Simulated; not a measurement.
`NC=C(F)F` + NH₃ → `N/C=C(\N)F` + H–F  (substitution at a C–F bond)

Gas-phase electronic energies from the program, PBE0-D4/def2-TZVP geometries. CCSD(T)/CBS is the MP2 limit (def2-TZVPP, def2-QZVPP) plus CCSD(T) − MP2 in def2-TZVPP, frozen cores. This one scheme is used for every species. Functionals use def2-TZVPP. B3LYP here is the variant with VWN-RPA as its local correlation; programs differ in this. Each species was taken in one conformer, which may not be the lowest.

| level | ΔE (kJ/mol) | difference from CCSD(T)/CBS |
| --- | --- | --- |
| PBE-D4 | -31.0 | 7.5 |
| r2SCAN-D4 | -26.0 | 12.5 |
| B3LYP-D4 | -30.5 | 8.0 |
| B2PLYP | -30.6 | 7.9 |
| PBE | -27.6 | 10.9 |
| r2SCAN | -25.1 | 13.4 |
| PBE0 | -30.5 | 8.0 |
| B3LYP | -25.1 | 13.4 |
| HF/def2-TZVPP | -21.4 | 17.1 |
| SCS-MP2/def2-TZVPP | -36.0 | 2.5 |
| CCSD/def2-TZVPP | -33.4 | 5.1 |
| CCSD(T)/def2-TZVPP | -34.8 | 3.7 |
| MP2/def2-QZVPP | -44.3 | -5.8 |
| SCS-MP2/def2-QZVPP | -38.0 | 0.5 |
| HF/CBS(def2) | -20.5 | 18.0 |
| MP2/CBS(def2) | -46.2 | -7.7 |
| CCSD(T)/CBS | -38.5 | 0 |

Largest T1 diagnostic among the species: 0.012.

The D4 term adds −5.4 kJ/mol with B3LYP and −2.9 kJ/mol with PBE0; it sums over pairs of atoms, weighted by their polarisabilities, and B3LYP, whose exchange is more repulsive, gets the larger term. In def2-TZVPP, CCSD(T) changes the Hartree–Fock value by −13.4 kJ/mol (the triples alone add −1.4 kJ/mol) and MP2 changes it by −21.0 kJ/mol.

CCSD(T)/CBS has its own doubt, a few kJ/mol and more with outer-core shells, so smaller differences from it don't rank the levels.

Wall-clock times of runs on species here (2 to 10 atoms): PBE0-D4/def2-TZVPP single point (4 runs), 0.15 to 7 s each; CCSD(T)/def2-TZVPP single point (4 runs), 0.25 s to 2.7 min each. They ran on 2 to 4 threads of various AMD EPYC, Arm Neoverse and Intel Xeon processors (where recorded). Some hosts were shared, and the program was a development build.
